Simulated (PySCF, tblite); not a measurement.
# C₅H₈O₃: Lewis adducts

What do calculations give for the Lewis adducts of C₅H₈O₃ (`CC[C@@H]1COC(=O)O1`)?

Programs: tblite 0.8.0 and PySCF 2.14.0, with routines of our own; each step states its level. All values are computed. Atoms count from 0.

## Step 1: The starting structure

16 atoms, charge 0, multiplicity 1; geometry from: start built from the parent or by distance geometry.

## Step 2: Optimising the geometry with GFN2-xTB

The job: settings as JSON, then the geometry in Å.

```
{"job": {"kind": "relax", "xc": "GFN2-xTB", "basis": "xTB"}, "charge": 0, "multiplicity": 1}
C      2.112300     0.039500     0.169500
C      0.755900     0.791100     0.138800
C     -0.386200    -0.090900     0.643500
C     -0.837200    -1.140300    -0.341700
O     -1.745100    -0.483500    -1.163500
C     -2.270200     0.554400    -0.459100
O     -3.206100     1.244400    -0.810500
O     -1.560300     0.734600     0.723600
H      2.328400    -0.348800     1.172600
H      2.895600     0.722400    -0.106900
H      2.093000    -0.795900    -0.535400
H      0.562800     1.165700    -0.844900
H      0.830100     1.667400     0.826100
H     -0.175600    -0.505100     1.618600
H     -1.387400    -1.944000     0.183500
H     -0.025200    -1.593300    -0.877900
```

Run with:

```sh
OMP_NUM_THREADS=1 python redox_run.py task.json out
```

This one command runs all jobs of the session in turn.

Log:

```text
step      E/eV     max force
  0    -735.07768    2.788
  1    -735.17582    3.394
  2    -735.22475    0.831
  3    -735.23763    0.319
  4    -735.24298    0.273
  5    -735.25192    0.389
  6    -735.25759    0.344
  7    -735.26232    0.191
  8    -735.26593    0.184
  9    -735.26885    0.202
 10    -735.27121    0.126
 11    -735.27383    0.147
 12    -735.27718    0.159
 13    -735.28134    0.206
 14    -735.28546    0.203
 15    -735.28877    0.194
 16    -735.29125    0.143
 17    -735.29314    0.125
 18    -735.29464    0.120
 19    -735.29563    0.073
 20    -735.29636    0.071
 21    -735.29713    0.095
 22    -735.29809    0.116
 23    -735.29926    0.103
 24    -735.30067    0.083
 25    -735.30246    0.114
 26    -735.30486    0.149
 27    -735.30789    0.199
 28    -735.31114    0.201
 29    -735.31423    0.156
 30    -735.31679    0.108
 31    -735.31707    0.235
 32    -735.31929    0.093
 33    -735.32009    0.078
 34    -735.32192    0.090
 35    -735.32280    0.114
 36    -735.32385    0.103
 37    -735.32460    0.081
 38    -735.32543    0.072
 39    -735.32618    0.071
 40    -735.32674    0.049
 41    -735.32710    0.088
 42    -735.32739    0.065
 43    -735.32769    0.044
 44    -735.32797    0.032
 45    -735.32809    0.033
 46    -735.32817    0.023
 47    -735.32823    0.017
 48    -735.32826    0.017
 49    -735.32828    0.016
 50    -735.32830    0.016
 51    -735.32832    0.011
 52    -735.32834    0.012
 53    -735.32836    0.018
 54    -735.32839    0.020
 55    -735.32844    0.024
 56    -735.32852    0.026
 57    -735.32859    0.020
 58    -735.32866    0.024
 59    -735.32874    0.027
 60    -735.32884    0.029
 61    -735.32894    0.029
 62    -735.32900    0.016
 63    -735.32904    0.016
 64    -735.32905    0.010
 65    -735.32907    0.009
```

Along the way: (not every step is listed)

```tsv
step	energy from step 0 (eV)	largest force (eV/Å)
0	0.0000	2.7884
1	-0.0981	3.3942
2	-0.1471	0.8310
3	-0.1599	0.3189
4	-0.1653	0.2733
5	-0.1742	0.3892
6	-0.1799	0.3436
7	-0.1846	0.1908
8	-0.1883	0.1837
13	-0.2037	0.2063
18	-0.2170	0.1200
23	-0.2216	0.1033
28	-0.2335	0.2010
33	-0.2424	0.0781
38	-0.2477	0.0723
43	-0.2500	0.0440
48	-0.2506	0.0167
53	-0.2507	0.0179
58	-0.2510	0.0245
60	-0.2512	0.0292
61	-0.2513	0.0287
62	-0.2513	0.0161
63	-0.2514	0.0162
64	-0.2514	0.0097
65	-0.2514	0.0093
```

Distances of close pairs at the start and the end, largest changes first:

```tsv
bond	before (Å)	after (Å)	change (Å)
C5–O7	1.391	1.341	-0.050
C2–C3	1.508	1.545	+0.036
C5–O6	1.215	1.185	-0.030
C0–C1	1.551	1.523	-0.028
C1–H12	1.116	1.091	-0.025
C3–O4	1.390	1.413	+0.024
C1–H11	1.070	1.092	+0.022
C3–H15	1.073	1.094	+0.020
```

The end geometry stands in the next job.

## Step 3: Infrared spectrum with GFN2-xTB

The job: settings as JSON, then the geometry in Å.

```
{"job": {"kind": "ir", "xc": "GFN2-xTB", "basis": "xTB"}, "charge": 0, "multiplicity": 1}
C      2.123364    -0.047060     0.303283
C      0.869494     0.795025     0.107677
C     -0.391669     0.043138     0.534353
C     -0.816323    -1.077579    -0.440343
O     -2.074998    -0.657540    -0.927390
C     -2.443565     0.498031    -0.346811
O     -3.457571     1.068156    -0.573343
O     -1.513900     0.916151     0.524651
H      2.230031    -0.335608     1.346035
H      3.001428     0.523696     0.014906
H      2.088398    -0.950188    -0.301157
H      0.771047     1.094147    -0.937961
H      0.933783     1.702228     0.710153
H     -0.272189    -0.330983     1.558060
H     -0.932928    -2.047898     0.049783
H     -0.129599    -1.175827    -1.285670
```

Log:

```text
mode    cm-1     km/mol
  1      51.4      2.97
  2      96.9      1.05
  3     154.4      0.46
  4     202.5      0.33
  5     255.5      0.75
  6     376.4      2.64
  7     416.3      0.34
  8     516.9      5.17
  9     688.3      0.57
 10     704.5     63.43
 11     729.2     12.84
 12     821.9      5.46
 13     869.4      4.67
 14     943.9     12.33
 15     973.4      3.21
 16     992.8      8.18
 17    1064.4    116.54
 18    1083.6    139.85
 19    1093.6    348.03
 20    1101.4     38.01
 21    1126.4     48.55
 22    1140.3      1.05
 23    1178.3      2.81
 24    1232.0      7.32
 25    1261.0     29.06
 26    1286.5     42.77
 27    1301.3      2.24
 28    1345.7      5.44
 29    1417.3      3.43
 30    1469.2      3.85
 31    1486.6      1.85
 32    1498.6      4.90
 33    1499.9      4.41
 34    1858.1    786.25
 35    2918.1     19.33
 36    2950.0     18.91
 37    2967.0     14.31
 38    2984.9     26.18
 39    3004.2     10.43
 40    3042.0     40.10
 41    3045.4     30.53
 42    3057.3     18.74
ZPE 336.191  H(298)-E 359.040  G(298)-E 251.484 kJ/mol  S 360.75 J/(mol K)
```

The strongest bands and the atoms that carry them (share of the mass-weighted mode):

```tsv
cm⁻¹	km/mol	atoms
704	63.4	C5 72 %
1064	116.5	C2 28 %, O7 26 %, C5 13 %
1084	139.8	O4 33 %, C3 24 %
1094	348.0	C5 41 %, O7 18 %
1126	48.5	H13 21 %, C2 15 %, C1 12 %, C3 12 %
1286	42.8	H14 30 %, H15 24 %, C3 13 %, H13 11 %
1858	786.2	C5 64 %, O6 36 %
3042	40.1	H10 68 %, H8 20 %
```

## Step 4: Relaxing the molecule at PBE0-D3(BJ)/ma-def2-SVP

The job, as its differences from that of step 3:

```diff
@@ -1,2 +1,2 @@
-{"job": {"kind": "ir", "xc": "GFN2-xTB", "basis": "xTB"}, "charge": 0, "multiplicity": 1}
+{"job": {"xc": "PBE0", "basis": "ma-def2-SVP", "d3": "d3bj", "grid": 1, "kind": "geom"}, "charge": 0, "multiplicity": 1}
 C      2.123364    -0.047060     0.303283
```

Log:

```text
step   0  E = -420.28515877  max force = 0.012769
step   1  E = -420.28612455  max force = 0.002394
step   2  E = -420.28611677  max force = 0.000310
step   3  E = -420.28610637  max force = 0.000374
step   4  E = -420.28610749  max force = 0.000196
optimisation converged
```

Run time: 43 s. Hardware: 1 thread of Intel Xeon 6975P-C, shared host; peak memory 0.8 GiB.

Along the way:

```tsv
step	energy from step 0 (eV)	largest force component (eV/Å)
0	0.0000	0.6566
1	-0.0263	0.1231
2	-0.0261	0.0159
3	-0.0258	0.0192
4	-0.0258	0.0101
```

Close pairs (by a distance rule), those that changed most:

```tsv
bond	before (Å)	after (Å)	change (Å)
C0–H10	1.087	1.102	+0.014
C0–H8	1.087	1.102	+0.014
C0–H9	1.086	1.099	+0.013
C1–C2	1.529	1.516	-0.013
C1–H11	1.092	1.103	+0.011
C1–H12	1.091	1.101	+0.010
C3–H15	1.094	1.101	+0.007
C3–H14	1.093	1.100	+0.007
```

The final coordinates are the input of the step that follows.

```tsv
at the end point	value
point group (found at 0.08 Å tolerance)	C1
rotational constants (GHz, main isotopes)	5.368, 1.313, 1.139
dipole moment (D)	6.00
```

## Step 5: Single point (C5H8O3): wB97X-D3(BJ)/ma-def2-SVP

Geometry: PBE0-D3(BJ)/ma-def2-SVP.

The job: settings as JSON, then the geometry in Å.

```
{"job": {"kind": "sp", "xc": "wB97X", "basis": "ma-def2-SVP", "d3": "d3bj", "grid": 2}, "charge": 0, "multiplicity": 1}
C      2.128309    -0.061842     0.199283
C      0.873819     0.788611     0.076382
C     -0.370966     0.064466     0.550705
C     -0.839822    -1.080927    -0.368234
O     -2.109377    -0.659998    -0.827955
C     -2.458537     0.516934    -0.272795
O     -3.477469     1.089644    -0.482156
O     -1.487569     0.947243     0.551917
H      2.301018    -0.373810     1.241485
H      3.015288     0.498770    -0.128234
H      2.074490    -0.973573    -0.416707
H      0.718487     1.108309    -0.968304
H      0.977051     1.709134     0.672088
H     -0.229208    -0.286404     1.586092
H     -0.947408    -2.041300     0.156989
H     -0.176833    -1.222427    -1.235370
```

Log:

```text
coarse grid: 13648 points
cycle   1  E = -420.5836972642  dE =  1.756e+00  |g| = 1.031e+00  |ddm| = 4.719e+00
cycle   2  E = -420.5305778231  dE =  5.312e-02  |g| = 1.240e+00  |ddm| = 3.956e+00
cycle   3  E = -420.7967945581  dE = -2.662e-01  |g| = 1.368e-01  |ddm| = 2.144e+00
cycle   4  E = -420.7997312222  dE = -2.937e-03  |g| = 6.297e-02  |ddm| = 1.955e-01
cycle   5  E = -420.8004783114  dE = -7.471e-04  |g| = 8.132e-03  |ddm| = 6.994e-02
cycle   6  E = -420.8004991152  dE = -2.080e-05  |g| = 2.857e-03  |ddm| = 2.098e-02
cycle   7  E = -420.8005019375  dE = -2.822e-06  |g| = 8.750e-04  |ddm| = 9.165e-03
final grid: 132640 points
cycle   8  E = -420.8820349400  dE = -3.492e-05  |g| = 8.446e-03  |ddm| = 6.602e-02
cycle   9  E = -420.8820351389  dE = -1.990e-07  |g| = 8.712e-03  |ddm| = 1.981e-02
cycle  10  E = -420.8820481296  dE = -1.299e-05  |g| = 4.107e-04  |ddm| = 1.178e-02
cycle  11  E = -420.8820481545  dE = -2.487e-08  |g| = 2.973e-04  |ddm| = 1.048e-03
cycle  12  E = -420.8820481706  dE = -1.610e-08  |g| = 7.784e-05  |ddm| = 5.897e-04
cycle  13  E = -420.8820481719  dE = -1.266e-09  |g| = 1.388e-05  |ddm| = 1.262e-04
converged SCF energy = -420.8820481719
```

Wall time 8.7 s (1 thread of Intel Xeon 6975P-C, shared host); peak memory 0.93 GiB.

## Step 6: Relaxing the molecule with GFN2-xTB

This step treats C₅H₉O₃−, `CC[C@@H]1CO[C@@H]([O-])O1`.

The job: settings as JSON, then the geometry in Å.

```
{"job": {"kind": "relax", "xc": "GFN2-xTB", "basis": "xTB"}, "charge": -1, "multiplicity": 1}
C      2.144600    -0.068000     0.194000
C      0.863100     0.797300     0.053400
C     -0.353500     0.056900     0.553900
C     -0.842300    -1.066300    -0.388800
O     -2.112600    -0.663800    -0.816600
C     -2.469500     0.515200    -0.281600
O     -3.477000     1.095500    -0.493200
O     -1.476100     0.956300     0.556900
H      2.310000    -0.380600     1.240300
H      3.005900     0.496100    -0.122900
H      2.067600    -0.977500    -0.423600
H      0.710000     1.101600    -0.968400
H      0.965900     1.711500     0.688700
H     -0.221800    -0.288300     1.577200
H     -0.954900    -2.024400     0.157500
H     -0.183200    -1.220500    -1.214400
H     -2.123700     0.888200    -1.255200
```

Log:

```text
step      E/eV     max force
  0    -749.43999   13.699
  1    -752.33962    6.371
  2    -753.26323    3.404
  3    -753.67131    4.154
  4    -753.79739    0.929
  5    -753.84673    0.929
  6    -753.90064    0.398
  7    -753.90690    0.270
  8    -753.91870    0.305
  9    -753.92139    0.223
 10    -753.92439    0.121
 11    -753.92576    0.140
 12    -753.92705    0.106
 13    -753.92783    0.088
 14    -753.92885    0.095
 15    -753.93021    0.178
 16    -753.93197    0.193
 17    -753.93373    0.119
 18    -753.93540    0.107
 19    -753.93700    0.122
 20    -753.93840    0.149
 21    -753.93938    0.091
 22    -753.93996    0.061
 23    -753.94036    0.068
 24    -753.94075    0.090
 25    -753.94114    0.069
 26    -753.94152    0.063
 27    -753.94193    0.062
 28    -753.94236    0.091
 29    -753.94276    0.085
 30    -753.94304    0.040
 31    -753.94325    0.035
 32    -753.94344    0.048
 33    -753.94367    0.060
 34    -753.94391    0.047
 35    -753.94413    0.032
 36    -753.94431    0.048
 37    -753.94447    0.053
 38    -753.94460    0.038
 39    -753.94474    0.028
 40    -753.94488    0.032
 41    -753.94505    0.055
 42    -753.94524    0.055
 43    -753.94541    0.035
 44    -753.94554    0.026
 45    -753.94565    0.028
 46    -753.94576    0.040
 47    -753.94591    0.047
 48    -753.94608    0.041
 49    -753.94621    0.026
 50    -753.94631    0.024
 51    -753.94640    0.032
 52    -753.94649    0.032
 53    -753.94657    0.023
 54    -753.94663    0.023
 55    -753.94669    0.021
 56    -753.94677    0.036
 57    -753.94689    0.045
 58    -753.94701    0.038
 59    -753.94712    0.028
 60    -753.94722    0.032
 61    -753.94735    0.046
 62    -753.94752    0.057
 63    -753.94772    0.050
 64    -753.94790    0.040
 65    -753.94801    0.028
 66    -753.94808    0.032
 67    -753.94812    0.023
 68    -753.94816    0.015
 69    -753.94818    0.014
 70    -753.94820    0.013
 71    -753.94822    0.010
 72    -753.94823    0.008
```

Along the way: (not every step is listed)

```tsv
step	energy from step 0 (eV)	largest force (eV/Å)
0	0.0000	13.6989
1	-2.8996	6.3713
2	-3.8232	3.4037
3	-4.2313	4.1542
4	-4.3574	0.9291
5	-4.4067	0.9289
6	-4.4606	0.3982
7	-4.4669	0.2697
8	-4.4787	0.3047
13	-4.4878	0.0885
18	-4.4954	0.1074
23	-4.5004	0.0677
28	-4.5024	0.0911
33	-4.5037	0.0601
38	-4.5046	0.0376
43	-4.5054	0.0354
48	-4.5061	0.0408
53	-4.5066	0.0234
58	-4.5070	0.0380
63	-4.5077	0.0497
67	-4.5081	0.0228
68	-4.5082	0.0151
69	-4.5082	0.0144
70	-4.5082	0.0132
71	-4.5082	0.0104
72	-4.5082	0.0082
```

Distances of close pairs at the start and the end, largest changes first:

```tsv
bond	before (Å)	after (Å)	change (Å)
O4–C5	1.343	1.490	+0.147
C5–O7	1.373	1.518	+0.145
C5–H16	1.098	1.157	+0.059
C2–O7	1.438	1.383	-0.056
C5–O6	1.182	1.231	+0.050
C3–H15	1.068	1.109	+0.042
C1–C2	1.510	1.539	+0.030
C0–C1	1.553	1.523	-0.029
```

The final coordinates are the input of the step that follows.

## Step 7: Vibrational analysis with GFN2-xTB

The job: settings as JSON, then the geometry in Å.

```
{"job": {"kind": "ir", "xc": "GFN2-xTB", "basis": "xTB"}, "charge": -1, "multiplicity": 1}
C      2.101515    -0.107146     0.207378
C      0.885004     0.802087     0.091074
C     -0.408362     0.119874     0.571547
C     -0.851187    -1.047087    -0.358434
O     -2.205492    -0.876447    -0.541117
C     -2.450739     0.592589    -0.512519
O     -3.617316     0.953574    -0.353700
O     -1.483671     0.989338     0.587623
H      2.259450    -0.396304     1.245147
H      2.997487     0.399544    -0.150457
H      1.959692    -1.012731    -0.378771
H      0.744968     1.118221    -0.944732
H      1.031635     1.700651     0.694945
H     -0.239921    -0.258330     1.597934
H     -0.662212    -2.032559     0.084717
H     -0.305856    -0.980336    -1.321937
H     -1.902615     0.963931    -1.461486
```

Log:

```text
mode    cm-1     km/mol
  1      53.9      2.83
  2      98.9      0.39
  3     172.0      1.95
  4     205.2      0.71
  5     235.0      0.84
  6     316.4     11.53
  7     426.6      4.80
  8     443.0     20.42
  9     574.6    168.91
 10     577.2     26.70
 11     634.9     33.84
 12     728.6    114.07
 13     787.3    346.79
 14     807.4     23.57
 15     873.6     28.86
 16     962.6     17.69
 17     971.1      6.25
 18    1084.8      8.57
 19    1096.9     19.35
 20    1112.2    143.49
 21    1117.4     53.30
 22    1140.0     23.45
 23    1206.9     12.34
 24    1234.1      4.51
 25    1255.9     37.54
 26    1269.7     42.51
 27    1301.1     30.99
 28    1314.2      6.97
 29    1349.1     13.93
 30    1394.6     33.44
 31    1403.0      0.34
 32    1483.3     19.37
 33    1498.0      1.34
 34    1507.2      1.61
 35    1513.7      0.76
 36    1548.4    861.36
 37    2200.9    505.68
 38    2734.8    114.24
 39    2765.8    168.20
 40    2888.8    115.19
 41    2966.1     47.38
 42    2981.4     29.07
 43    3000.8     87.71
 44    3016.5     69.59
 45    3030.4     43.67
ZPE 354.599  H(298)-E 378.492  G(298)-E 269.293 kJ/mol  S 366.26 J/(mol K)
```

Which atoms move in the most intense modes:

```tsv
cm⁻¹	km/mol	atoms
575	168.9	C5 43 %, O7 17 %, O6 13 %, C2 11 %
787	346.8	C5 70 %
1112	143.5	O4 30 %, C3 30 %, C2 11 %
1548	861.4	C5 60 %, O6 36 %
2201	505.7	H16 96 %
2735	114.2	H15 88 %
2766	168.2	H13 90 %
2889	115.2	H14 92 %
```

## Step 8: Optimising the geometry at PBE0-D3(BJ)/ma-def2-SVP

This step treats C₅H₉O₃−, `CC[C@@H]1CO[C@@H]([O-])O1`.

The job, as its differences from that of step 7:

```diff
@@ -1,2 +1,2 @@
-{"job": {"kind": "ir", "xc": "GFN2-xTB", "basis": "xTB"}, "charge": -1, "multiplicity": 1}
+{"job": {"xc": "PBE0", "basis": "ma-def2-SVP", "d3": "d3bj", "grid": 1, "kind": "geom"}, "charge": -1, "multiplicity": 1}
 C      2.101515    -0.107146     0.207378
```

Log:

```text
step   0  E = -420.88448627  max force = 0.014333
step   1  E = -420.88641085  max force = 0.006925
step   2  E = -420.88669594  max force = 0.001942
step   3  E = -420.88688197  max force = 0.001806
step   4  E = -420.88692197  max force = 0.000500
step   5  E = -420.88692927  max force = 0.002309
step   6  E = -420.88694431  max force = 0.002800
step   7  E = -420.88702976  max force = 0.002029
step   8  E = -420.88706897  max force = 0.001035
step   9  E = -420.88706579  max force = 0.001887
step  10  E = -420.88708530  max force = 0.000277
step  11  E = -420.88708989  max force = 0.000102
optimisation converged
```

Wall time 1.9 min (1 thread of Intel Xeon 6975P-C, shared host); peak memory 0.79 GiB.

Step by step:

```tsv
step	energy from step 0 (eV)	largest force component (eV/Å)
0	0.0000	0.7370
1	-0.0524	0.3561
2	-0.0601	0.0999
3	-0.0652	0.0929
4	-0.0663	0.0257
5	-0.0665	0.1187
6	-0.0669	0.1440
7	-0.0692	0.1043
8	-0.0703	0.0532
9	-0.0702	0.0970
10	-0.0707	0.0142
11	-0.0708	0.0052
```

Close pairs (by a distance rule), those that changed most:

```tsv
bond	before (Å)	after (Å)	change (Å)
C5–O7	1.518	1.561	+0.044
C5–H16	1.157	1.132	-0.025
C2–C3	1.557	1.535	-0.021
C1–C2	1.539	1.524	-0.015
C0–H8	1.089	1.103	+0.015
C0–H10	1.088	1.102	+0.014
C0–H9	1.090	1.103	+0.013
C1–H11	1.092	1.105	+0.013
```

The next job starts from the end point, and lists it.

```tsv
at the end point	value
point group (found at 0.08 Å tolerance)	C1
rotational constants (GHz, main isotopes)	5.478, 1.229, 1.064
```

## Step 9: Single point (C₅H₉O₃−): wB97X-D3(BJ)/ma-def2-SVP

Geometry: PBE0-D3(BJ)/ma-def2-SVP.

The job: settings as JSON, then the geometry in Å.

```
{"job": {"kind": "sp", "xc": "wB97X", "basis": "ma-def2-SVP", "d3": "d3bj", "grid": 2}, "charge": -1, "multiplicity": 1}
C      2.050585    -0.236019     0.642565
C      1.007476     0.765980     0.168745
C     -0.427438     0.293944     0.369307
C     -0.805335    -0.947430    -0.450790
O     -2.174168    -0.855989    -0.588412
C     -2.509403     0.578363    -0.830272
O     -3.649795     0.929763    -0.494595
O     -1.343396     1.244977    -0.033964
H      1.900153    -0.492205     1.705205
H      3.075701     0.156087     0.537958
H      1.997798    -1.177138     0.071007
H      1.146116     0.992658    -0.903362
H      1.129788     1.723873     0.702880
H     -0.556163     0.049181     1.453472
H     -0.534954    -1.898884     0.041707
H     -0.276020    -0.911863    -1.435900
H     -2.177760     0.763302    -1.896592
```

Log:

```text
coarse grid: 14272 points
cycle   1  E = -421.1447353550  dE =  1.369e+00  |g| = 1.128e+00  |ddm| = 4.616e+00
cycle   2  E = -421.0835662816  dE =  6.117e-02  |g| = 1.339e+00  |ddm| = 5.052e+00
cycle   3  E = -421.4066854115  dE = -3.231e-01  |g| = 9.405e-02  |ddm| = 3.153e+00
cycle   4  E = -421.4077612054  dE = -1.076e-03  |g| = 6.927e-02  |ddm| = 2.254e-01
cycle   5  E = -421.4086507761  dE = -8.896e-04  |g| = 9.127e-03  |ddm| = 1.135e-01
cycle   6  E = -421.4086718868  dE = -2.111e-05  |g| = 3.480e-03  |ddm| = 3.321e-02
cycle   7  E = -421.4086750829  dE = -3.196e-06  |g| = 7.747e-04  |ddm| = 9.456e-03
final grid: 138016 points
cycle   8  E = -421.4906864837  dE = -3.267e-05  |g| = 8.666e-03  |ddm| = 6.199e-02
cycle   9  E = -421.4906842985  dE =  2.185e-06  |g| = 9.630e-03  |ddm| = 2.446e-02
cycle  10  E = -421.4907005559  dE = -1.626e-05  |g| = 2.536e-04  |ddm| = 1.430e-02
cycle  11  E = -421.4907005786  dE = -2.269e-08  |g| = 1.835e-04  |ddm| = 1.589e-03
cycle  12  E = -421.4907005855  dE = -6.958e-09  |g| = 5.464e-05  |ddm| = 3.768e-04
converged SCF energy = -421.4907005855
```

It took 8.6 s on 1 thread of Intel Xeon 6975P-C, shared host; peak memory 0.94 GiB.

## Step 10: Lewis adducts: wB97X-D3(BJ)/ma-def2-SVP

This step combines the energies above: geometries from PBE0-D3(BJ)/ma-def2-SVP, zero-point and thermal terms from GFN2-xTB.

The job: settings as JSON, then the geometry in Å.

```
{"job": {"kind": "la", "atoms": [5], "partners": ["H-", "OH-"], "geom": {"xc": "PBE0", "basis": "ma-def2-SVP", "d3": "d3bj", "grid": 1}, "level": {"xc": "wB97X", "basis": "ma-def2-SVP", "d3": "d3bj"}}, "charge": 0, "multiplicity": 1}
C      2.128309    -0.061842     0.199283
C      0.873819     0.788611     0.076382
C     -0.370966     0.064466     0.550705
C     -0.839822    -1.080927    -0.368234
O     -2.109377    -0.659998    -0.827955
C     -2.458537     0.516934    -0.272795
O     -3.477469     1.089644    -0.482156
O     -1.487569     0.947243     0.551917
H      2.301018    -0.373810     1.241485
H      3.015288     0.498770    -0.128234
H      2.074490    -0.973573    -0.416707
H      0.718487     1.108309    -0.968304
H      0.977051     1.709134     0.672088
H     -0.229208    -0.286404     1.586092
H     -0.947408    -2.041300     0.156989
H     -0.176833    -1.222427    -1.235370
```

Output (the driver's rows laid out field by field):

```text
Lewis adducts, wB97X-D3(BJ)/ma-def2-SVP // PBE0-D3(BJ)/ma-def2-SVP

row 1
  formula                 C5H9O3
  charge                  -1
  multiplicity            1
  smiles                  CC[C@@H]1CO[C@@H]([O-])O1
  kept                    yes
  pieces                  1
  point_group             C1
  partner                 H-
  start_atom              5
  bound_to                5 C 1.132
  nearest                 5 C 1.132
  parent_bonds_kept       yes
  electronic              180.62
  enthalpy                167.37
  free_energy             136.53
  partner_charge          0.008
```

It took 3 min on 1 thread of Intel Xeon 6975P-C, shared host.

Some single points behind these values are not shown above.

Energy given off on binding (kJ/mol, gas phase, 298 K for the thermal columns):

```tsv
partner	nearest atom	electronic	enthalpy	free energy
H-	C5, 1.13 Å	180.6	167.4	136.5
```

(Part 1 of 2 ends here.)
